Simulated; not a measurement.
`CCC(C)N` → `[CH2]` (triplet) + `CC(C)N` at 400 K and 1 bar (formal loss of a carbene).

Isolated molecules relaxed with PBE0-D4/def2-TZVP; ΔE leaves out vibrations. CBS: MP2 limit from def2 TZ/QZ plus the TZ coupled-cluster correction, frozen cores. This one scheme is used for every species. Triplets are unrestricted, without spin–orbit coupling. Each species was taken in one conformer, which may not be the lowest.

```
          species  CCSD(T)/CBS energy (Eh)  H − E (kJ/mol)  S (J/(mol·K))
        `CCC(C)N`               -213.54258           425.8          367.6
`[CH2]` (triplet)                -39.09499            59.0          205.7
         `CC(C)N`               -174.28253           345.1          329.2
```

H − E and S are ideal-gas, rigid-rotor, harmonic terms from PBE0-D4/def2-TZVP, for one conformer and one mirror image of each species, with the whole ground term of open shells counted as degenerate. 1 Eh = 2625.50 kJ/mol, R = 8.31446 J/(mol·K).

**Question.** By hand: ΔE, ΔH, ΔS and ΔG.

**Answer.** ΔE = (-39.09499) + (-174.28253) − (-213.54258) = 0.16506 Eh = 433.4 kJ/mol. Δ(H − E) = 59.0 + 345.1 − 425.8 = -21.7, so ΔH = 411.7 kJ/mol. ΔS = 205.7 + 329.2 − 367.6 = 167.3 J/(mol·K). ΔG = 411.7 − 400 × (167.3)/1000 = 344.8 kJ/mol.

**Question.** By hand: the equilibrium constant, and the temperature at which ΔG would vanish if ΔH and ΔS stayed fixed.

**Answer.** log₁₀ K = −ΔG/(RT ln 10) = -45.0. ΔG = 0 at ΔH/ΔS = 2461 K.

The number of gas molecules changes by +1, which sets the sign of ΔS. A doubt of 5 kJ/mol in ΔE shifts log₁₀ K by 0.7 here. Other conformers and mirror images would add mixing entropy, several J/(mol·K) or more a flexible species. A triplet takes part, so the spin changes. These are equilibria of isolated gas molecules and say nothing of rates. Largest T1 diagnostic: 0.011 (customary marks: 0.02 for closed shells, 0.045 for open ones).

Wall-clock times of runs on species here (3 to 16 atoms): PBE0-D4/def2-TZVP relaxation (3 runs), 2.4 to 31 s each; PBE0-D4/def2-TZVP vibrational analysis (3 runs), 1.9 s to 4 min each. They ran on 2 to 4 threads of various AMD EPYC, Arm Neoverse and Intel Xeon processors. The hosts were shared, and the program was a development build.
